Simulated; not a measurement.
Geometry (Å), basis def2-TZVP:
```xyz
7

C      1.28015    -0.03426    -0.03133
C      0.00665    -0.01794    -0.44940
C     -1.27193     0.02910    -0.04928
H      2.10178    -0.08053    -0.72837
H      1.56002     0.00135     1.02062
H     -2.08479     0.02068    -0.75803
H     -1.56452     0.07544     0.99849
```

Output of a run of the program:

```
WARN dft: RAYON_NUM_THREADS=1 ignored (pool sized by the plan → 1); use --threads N
Functional definition: B3LYP
integrals: 0.03 GiB planned
716 factors; their error is unknown
mean field: 0.39 GiB planned
mean field evaluation 1: about -3167.4149 eV, gradient 3.5e1 eV
mean field evaluation 2: about -3166.3957 eV, gradient 3.7e1 eV
mean field evaluation 4: about -3173.6048 eV, gradient 2.6e0 eV
mean field evaluation 8: about -3173.6397 eV, gradient 8.9e-2 eV
mean field evaluation 16: about -3173.6323 eV, gradient 2.1e-4 eV
mean field -3173.63227145 eV, -116.6288348105 hartree, gradient 2.1e-5 eV, S^2 2.014148; 0 other end points of the search recorded, 0 dependent functions left out
the calculation of the forces begins
reference -3173.63250204 eV, -116.6288432845 hartree; 12, 10 occupied and 105, 107 virtual orbitals, 716 factors
relax step   1: F+E_penalty+E_count = -3173.79508861 eV  Δ(F+E_penalty+E_count) = +0.000e0 eV  max|allowed force component| = 4.545e-1 eV/Å  Δτ_max = 0.0000 Å  (31 SCF iters, accepted)
these checks for a lower state are left out or cut short: starts, cluster_reference, orbital_swaps, neighbouring_geometries, increment
integrals: 0.03 GiB planned
716 factors; their error is unknown
mean field: 0.39 GiB planned
mean field -3173.64083552 eV, -116.6291495344 hartree, gradient 2.0e-5 eV, S^2 2.014565; 0 other end points of the search recorded, 0 dependent functions left out
the calculation of the forces begins
reference -3173.64106625 eV, -116.6291580133 hartree; 12, 10 occupied and 105, 107 virtual orbitals, 716 factors
relax step   2: F+E_penalty+E_count = -3173.80342678 eV  Δ(F+E_penalty+E_count) = -8.338e-3 eV  max|allowed force component| = 1.856e-1 eV/Å  Δτ_max = 0.0129 Å  (35 SCF iters, accepted)
these checks for a lower state are left out or cut short: starts, cluster_reference, orbital_swaps, neighbouring_geometries, increment
integrals: 0.03 GiB planned
716 factors; their error is unknown
mean field: 0.39 GiB planned
mean field evaluation 32: about -3173.6428 eV, gradient 2.2e-5 eV
mean field -3173.64281783 eV, -116.6292223830 hartree, gradient 2.2e-5 eV, S^2 2.014813; 0 other end points of the search recorded, 0 dependent functions left out
the calculation of the forces begins
reference -3173.64304845 eV, -116.6292308580 hartree; 12, 10 occupied and 105, 107 virtual orbitals, 716 factors
relax step   3: F+E_penalty+E_count = -3173.80552725 eV  Δ(F+E_penalty+E_count) = -2.100e-3 eV  max|allowed force component| = 5.896e-2 eV/Å  Δτ_max = 0.0228 Å  (33 SCF iters, accepted)
these checks for a lower state are left out or cut short: starts, cluster_reference, orbital_swaps, neighbouring_geometries, increment
integrals: 0.03 GiB planned
716 factors; their error is unknown
mean field: 0.39 GiB planned
mean field -3173.64408669 eV, -116.6292690127 hartree, gradient 9.5e-6 eV, S^2 2.014724; 0 other end points of the search recorded, 0 dependent functions left out
the calculation of the forces begins
reference -3173.64431679 eV, -116.6292774686 hartree; 12, 10 occupied and 105, 107 virtual orbitals, 716 factors
relax step   4: F+E_penalty+E_count = -3173.80725814 eV  Δ(F+E_penalty+E_count) = -1.731e-3 eV  max|allowed force component| = 1.655e-2 eV/Å  Δτ_max = 0.0244 Å  (33 SCF iters, accepted)
these checks for a lower state are left out or cut short: starts, cluster_reference, orbital_swaps, neighbouring_geometries, increment
integrals: 0.03 GiB planned
716 factors; their error is unknown
mean field: 0.39 GiB planned
mean field -3173.64408158 eV, -116.6292688248 hartree, gradient 2.6e-5 eV, S^2 2.014734; 0 other end points of the search recorded, 0 dependent functions left out
the calculation of the forces begins
reference -3173.64431160 eV, -116.6292772778 hartree; 12, 10 occupied and 105, 107 virtual orbitals, 716 factors
relax step   5: F+E_penalty+E_count = -3173.80734831 eV  Δ(F+E_penalty+E_count) = -9.017e-5 eV  max|allowed force component| = 4.740e-3 eV/Å  Δτ_max = 0.0064 Å  (33 SCF iters, accepted)
these checks for a lower state are left out or cut short: starts, cluster_reference, orbital_swaps, neighbouring_geometries, increment
integrals: 0.03 GiB planned
716 factors; their error is unknown
mean field: 0.39 GiB planned
mean field -3173.64406695 eV, -116.6292682872 hartree, gradient 8.4e-6 eV, S^2 2.014731; 0 other end points of the search recorded, 0 dependent functions left out
the calculation of the forces begins
reference -3173.64429696 eV, -116.6292767400 hartree; 12, 10 occupied and 105, 107 virtual orbitals, 716 factors
relax step   6: F+E_penalty+E_count = -3173.80735253 eV  Δ(F+E_penalty+E_count) = -4.219e-6 eV  max|allowed force component| = 9.273e-4 eV/Å  Δτ_max = 0.0013 Å  (35 SCF iters, accepted)
integrals: 0.03 GiB planned
716 factors; their error is unknown
mean field: 0.39 GiB planned
mean field evaluation 64: about -3173.6182 eV, gradient 2.6e0 eV
mean field -3173.64406695 eV, -116.6292682872 hartree, gradient 1.9e-5 eV, S^2 2.014731; 1 other end points of the search recorded, 0 dependent functions left out
the calculation of the forces begins
reference -3173.64429696 eV, -116.6292767400 hartree; 12, 10 occupied and 105, 107 virtual orbitals, 716 factors
Total energy: -3173.80758254 eV, -116.6352773744 hartree
Atom 0 at     1.281318    -0.033659    -0.038582 Å, force    -0.000930    -0.000012    -0.000138 eV/Å
Atom 1 at     0.006909    -0.019941    -0.489126 Å, force     0.000002     0.000035     0.000608 eV/Å
Atom 2 at    -1.272914     0.028154    -0.056649 Å, force     0.000925     0.000044    -0.000137 eV/Å
Atom 3 at     2.129552    -0.080429    -0.709927 Å, force     0.000495    -0.000056    -0.000243 eV/Å
Atom 4 at     1.501324     0.002326     1.029096 Å, force    -0.000225     0.000066     0.000076 eV/Å
Atom 5 at    -2.112840     0.022226    -0.739936 Å, force    -0.000498     0.000001    -0.000251 eV/Å
Atom 6 at    -1.505995     0.075169     1.007821 Å, force     0.000230    -0.000078     0.000085 eV/Å
Dipole moment:    -0.000796     0.005059     0.129813 e Å
```

Write an input that produces this run.

One answer among several that fit: 
Input:
```yaml
crystal:
  periodic: [false, false, false]
  atoms:
    - {symbol: C, position_ang: [1.28014522, -0.03425754, -0.03132938]}
    - {symbol: C, position_ang: [0.00664990, -0.01793878, -0.44940288]}
    - {symbol: C, position_ang: [-1.27193227, 0.02909894, -0.04927753]}
    - {symbol: H, position_ang: [2.10178148, -0.08052505, -0.72837046]}
    - {symbol: H, position_ang: [1.56002455, 0.00134539, 1.02062229]}
    - {symbol: H, position_ang: [-2.08479271, 0.02067853, -0.75802956]}
    - {symbol: H, position_ang: [-1.56452388, 0.07544497, 0.99848608]}
basis:
  gaussian:
    orbitals: def2-TZVP
hamiltonian:
  xc: b3lyp
  dispersion: d3bj
magnetization: {spin_polarized: true, initial_magnetization: 2}
relax: {f_tol: 0.002, max_steps: 150}
```
